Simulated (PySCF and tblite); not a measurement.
CHF₃O, numbered as in [OH:1][C:2]([F:3])([F:4])[F:5].

The ensemble was built from 90 distance-geometry starts (ETKDG and KDG, MMFF94s, GFN2-xTB) and rests on PBE0-D3(BJ)/def2-SVP geometries. Energies: CAM-B3LYP-D3(BJ)/def2-TZVP, with GFN2-xTB thermal terms (modes under about 100 cm⁻¹ blended into free rotors). Symmetry numbers and mirror images are counted. Conformers within 3 kcal/mol (GFN2-xTB free energy) were kept, 8 at most. Couplings: B3LYP/pcJ-1. Couplings are for ¹³C, ¹⁹F, ¹H, ¹⁷O. Run with PySCF (density fitting) and tblite.

```
conformer  shape  weight %
        1     Cs     100.0
```

(1) Give the couplings in each conformer and the averages at 298.15 K (pairs that fast motion interchanges averaged).

Computed couplings to fluorine can be off by tens of per cent at such levels.

F–F couplings are left out: such levels miss them by tens of Hz and can give the wrong sign.

## Answers

(1) 
```csv
coupling,pairs,1,average (Hz)
"¹J(O1,C2)",1,17.1,17.1
"²J(O1,F3)",3,-11.2,-11.2
"¹J(O1,H1)",1,-83.8,-83.8
"¹J(C2,F3)",3,-334.8,-334.8
"²J(H1,C2)",1,-2.8,-2.8
"³J(H1,F3)",3,8.9,8.9
```

Only couplings over up to 3 bonds are listed; longer-range ones, if any, are left out.

Timing: the calculation behind this (6 atoms in its input) took 28 s (wall time) on one thread of Intel Xeon at 2.6 GHz. The host was shared with other jobs.
